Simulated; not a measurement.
Results of r²SCAN (plane waves, PAW) for TlSe (I4/mcm, No. 140).

Settings: plane-wave cutoff 560 eV, 6×6×6 k mesh, Fermi–Dirac smearing 0.01 eV, scalar-relativistic PAW data made under PBE.

Computed at the level's own relaxed cell.

**Question.** Give the computed c axis length, band gap, smallest direct gap on the k points sampled and direct gap at Γ.

**Answer.** 
- c axis length = 7.083 Å
- band gap = 0.38 eV
- smallest direct gap on the k points sampled = 1.10 eV
- direct gap at Γ = 2.24 eV

Spin–orbit coupling is not included; with these elements it can move the gap by several tenths of an eV or more.

Static lattice: no zero-point or thermal effects.
